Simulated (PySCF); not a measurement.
**SiHF2 (SMILES F[SiH]F): FCI/STO-3G**

What is the vertical ionisation energy of SiHF2 at FCI/STO-3G? 

The calculation is run with PySCF 2.14.0.

4 further runs of the same task are left out: 4 set aside as unsound or not needed.

## (1) The molecule

SiHF2 has 4 atoms, charge 0, and is taken as a doublet. SMILES: `F[SiH]F`. The coordinates come from a GFN2-xTB relaxation.

Bond lengths: F1–Si2 1.606 Å, Si2–F3 1.606 Å, Si2–H4 1.439 Å. Angles: F1–Si2–F3 100.4°, F1–Si2–H4 108.7°, F3–Si2–H4 108.6°.

## (2) The energy at FCI/STO-3G

The input, calc.py:

```python
from pyscf import gto, mcscf

mol = gto.M(
    atom='''
F      1.226950     0.652980    -0.410280
Si    -0.028060    -0.342890    -0.301090
F     -1.234200     0.716240    -0.252780
H      0.035310    -1.026330     0.964150
''',
    max_memory=1860,
    verbose=3,
    basis='sto-3g',
    spin=1,
)

mf = mol.ROHF()
mf.conv_tol = 1e-10
mf.kernel()
if not mf.converged:
    mf = mf.newton().run(mf.mo_coeff, mf.mo_occ)

cas = mcscf.CASCI(mf, mf.mo_coeff.shape[-1] - 7, (mol.nelec[0] - 7, mol.nelec[1] - 7))  # full CI above the frozen core
cas.fix_spin_(ss=0.75)
cas.kernel()
e_tot = cas.e_tot
print('E(%s) = %.9f' % ('FCI', e_tot))
```

Launch:

```bash
$ OMP_NUM_THREADS=1 python calc.py
```

What it wrote:

```text
converged SCF energy = -482.237475062144
CASCI E = -482.319581927966  E(CI) = -84.4560708121430  S^2 = 0.7500000
E(FCI) = -482.319581928
```

Wall time 6.9 s (1 thread of Arm Neoverse V1, shared host); peak memory 0.16 GiB.

## (3) The singlet cation, same level

The input, run.py:

```python
from pyscf import gto, scf, mcscf
from pyscf import fci

mol = gto.M(
    atom='''
F      2.318599     1.233953    -0.775317
Si    -0.053026    -0.647968    -0.568978
F     -2.332300     1.353497    -0.477685
H      0.066726    -1.939483     1.821979
''',
    unit='bohr',
    max_memory=1860,
    charge=1,
    verbose=4,
    basis='sto-3g',
    spin=0,
)

mf = scf.RHF(mol)
mf.conv_tol = 1e-10
mf.kernel()
if not mf.converged:
    mf = mf.newton().run(mf.mo_coeff, mf.mo_occ)

cas = mcscf.CASCI(mf, mf.mo_coeff.shape[-1] - 7, (mol.nelec[0] - 7, mol.nelec[1] - 7))  # full CI above the frozen core
cas.fcisolver = fci.direct_spin0.FCI(mol)  # even spin states alone
cas.kernel()
print('<S^2> = %.4f' % cas.fcisolver.spin_square(cas.ci, cas.ncas, cas.nelecas)[0])
etot = cas.e_tot
print('Final energy', etot)
```

Launch:

```bash
$ OMP_NUM_THREADS=1 python run.py
```

What it wrote:

```text
PySCF version 2.14.0

[INPUT] num. atoms = 4
[INPUT] num. electrons = 32
[INPUT] charge = 1
[INPUT] spin (= nelec alpha-beta = 2S) = 0
[INPUT] symmetry False subgroup None
[INPUT] Mole.unit = bohr
[INPUT] Symbol           X                Y                Z      unit          X                Y                Z       unit  Magmom
[INPUT]  1 F      1.226949752062   0.652979806946  -0.410280087639 AA    2.318599000000   1.233953000000  -0.775317000000 Bohr   0.0
[INPUT]  2 Si    -0.028060150786  -0.342889899005  -0.301090191115 AA   -0.053026000000  -0.647968000000  -0.568978000000 Bohr   0.0
[INPUT]  3 F     -1.234200009029   0.716239767449  -0.252780015998 AA   -2.332300000000   1.353497000000  -0.477685000000 Bohr   0.0
[INPUT]  4 H      0.035309878576  -1.026330204567   0.964149765575 AA    0.066726000000  -1.939483000000   1.821979000000 Bohr   0.0

nuclear repulsion = 109.410139781137
number of shells = 12
number of NR pGTOs = 60
number of NR cGTOs = 20
basis = sto-3g
ecp = {}

******** <class 'pyscf.scf.hf.RHF'> ********
method = RHF
initial guess = minao
damping factor = 0
level_shift factor = 0
DIIS = <class 'pyscf.scf.diis.CDIIS'>
diis_start_cycle = 1
diis_space = 8
diis_damp = 0
SCF conv_tol = 1e-10
SCF conv_tol_grad = None
SCF max_cycles = 50
direct_scf = True
direct_scf_tol = 1e-13
Set gradient conv threshold to 1e-05
Initial guess from minao.
init E= -481.98922310231
  HOMO = -0.510353020689856  LUMO = -0.106270139961815  gap/eV = 10.99566
cycle= 1 E= -481.832988891628  delta_E= 0.156  |g|= 0.548  |ddm|= 2.35
  HOMO = -0.584232619210022  LUMO = -0.281099227049054  gap/eV = 8.24868
cycle= 2 E= -481.973399827978  delta_E= -0.14  |g|= 0.253  |ddm|= 1.36
  HOMO = -0.722980746157731  LUMO = -0.234962610803004  gap/eV = 13.27965
cycle= 3 E= -481.997632112315  delta_E= -0.0242  |g|= 0.0382  |ddm|= 0.368
  HOMO = -0.729460132896587  LUMO = -0.222062804111519  gap/eV = 13.80698
cycle= 4 E= -481.999187425084  delta_E= -0.00156  |g|= 0.0103  |ddm|= 0.128
  HOMO = -0.727614582361619  LUMO = -0.22457985162651  gap/eV = 13.68827
cycle= 5 E= -481.999344863432  delta_E= -0.000157  |g|= 0.00367  |ddm|= 0.0401
  HOMO = -0.727555978202767  LUMO = -0.223883042276741  gap/eV = 13.70564
cycle= 6 E= -481.999367596489  delta_E= -2.27e-05  |g|= 0.000871  |ddm|= 0.0187
  HOMO = -0.727372872131116  LUMO = -0.223873437630346  gap/eV = 13.70092
cycle= 7 E= -481.999368872088  delta_E= -1.28e-06  |g|= 0.000264  |ddm|= 0.00426
  HOMO = -0.727298274277647  LUMO = -0.223919948205917  gap/eV = 13.69762
cycle= 8 E= -481.999368991163  delta_E= -1.19e-07  |g|= 4.99e-05  |ddm|= 0.00153
  HOMO = -0.727291940900642  LUMO = -0.223913792643076  gap/eV = 13.69762
cycle= 9 E= -481.999368994475  delta_E= -3.31e-09  |g|= 9.13e-06  |ddm|= 0.000226
  HOMO = -0.727292736350994  LUMO = -0.223912422582827  gap/eV = 13.69768
cycle= 10 E= -481.99936899456  delta_E= -8.48e-11  |g|= 3.41e-06  |ddm|= 2.86e-05
  HOMO = -0.72729274010967  LUMO = -0.22391211546867  gap/eV = 13.69768
Extra cycle  E= -481.999368994569  delta_E= -9.21e-12  |g|= 1.73e-06  |ddm|= 7.65e-06
converged SCF energy = -481.999368994569

******** <class 'pyscf.mcscf.casci.CASCI'> ********
CAS (9e+9e, 13o), ncore = 7, nvir = 0
natorb = False
canonicalization = True
sorting_mo_energy = False
******** <class 'pyscf.fci.direct_spin0.FCISolver'> ********
max. cycles = 100
conv_tol = 1e-10
davidson only = False
linear dependence = 1e-14
level shift = 0.001
max iter space = 12
nroots = 1
pspace_size = 400
spin = None
Density matrix diagonal elements [1.99680657 1.9965301  1.97728728 1.98160133 1.97383509 1.92639018
 1.97662884 1.93910194 1.95920578 0.14754312 0.04519651 0.05003181
 0.02984145]
CASCI converged
CASCI E = -482.136050788778  E(CI) = -84.2694514351427  S^2 = 0.0000000
<S^2> = 0.0000
Final energy -482.1360507887783
```

Wall time 13 s (1 thread of Arm Neoverse V1, shared host); peak memory 0.23 GiB.

## (4) Outcome

At FCI/STO-3G, 7 core orbitals frozen:

| quantity | value |
| --- | --- |
| doublet SiHF2: total energy | -482.31958 Eh |
| doublet SiHF2: dipole moment (Hartree–Fock density) | 2.01 D |
| doublet SiHF2: correlation energy (7 core orbitals frozen) | -82.1 mEh |
| singlet cation: total energy | -482.13605 Eh |
| singlet cation: HOMO energy (Hartree–Fock orbitals) | -19.79 eV |
| singlet cation: LUMO energy (Hartree–Fock orbitals) | -6.09 eV |
| singlet cation: HOMO–LUMO gap (Hartree–Fock orbitals) | 13.70 eV |
| singlet cation: correlation energy (7 core orbitals frozen) | -136.7 mEh |
| vertical ionisation energy (to the singlet cation) | 4.994 eV |

**Reading.** The vertical ionisation energy comes to 4.99 eV (482 kJ/mol). Only the singlet of the ionised species was computed; a triplet could lie lower. In a minimal basis such a difference can be off by several eV, whatever the method.
